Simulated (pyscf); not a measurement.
Elementary routes open to NH₃ + HN=SiH₂ in the gas phase (singlet surface):
A. H₂N–SiH₂–NH₂ (H–N broken; N–Si, H–N formed)
B. H₂N–SiH: [singlet] + NH₃ (H–Si, H–N broken; H–N, H–N formed)

Structures and frequencies: ωB97X-D3(BJ)/def2-SVP in PySCF. MP2 and CC: frozen core, UHF for open shells. ΔMP2 is the change of the MP2 total energy from the triple- to the quadruple-zeta basis.

Problem. Rank the routes by free-energy barrier at 600 K, lowest first, for CCSD(T)/def2-TZVPP + ΔMP2(QZVPP) energies (ideal gas, 1 atm, RRHO with modes under 100 cm⁻¹ raised to 100, one conformer, R ln 2 for chiral ones without a mode under 150 cm⁻¹).

Solution. A (8.8 kcal/mol), B (47.0 kcal/mol)

Route A is the fastest of these, ahead of the next by 38.2 kcal/mol. The most stable products are those of A (ΔG = -44.2 kcal/mol), so kinetics and thermodynamics agree. At 1200 K A is still the fastest. A: On the reactant side the descent ends in an adduct with a N–Si contact, 22.5 kcal/mol under the separated species and 5.3 kcal/mol under the saddle at ωB97X-D3(BJ)/def2-TZVP. B: On the reactant side the descent ends in a complex, 5.1 kcal/mol under the separated species and 29.3 kcal/mol under the saddle at ωB97X-D3(BJ)/def2-TZVP. On the product side the descent ends in a complex, 6.1 kcal/mol under the separated species and 46.6 kcal/mol under the saddle at ωB97X-D3(BJ)/def2-TZVP. Only these routes are compared; each barrier is that of the saddle found, and lower ones may exist. The CCSD(T) − MP2 part came from the unnamed code, without density fitting, on the same reference.
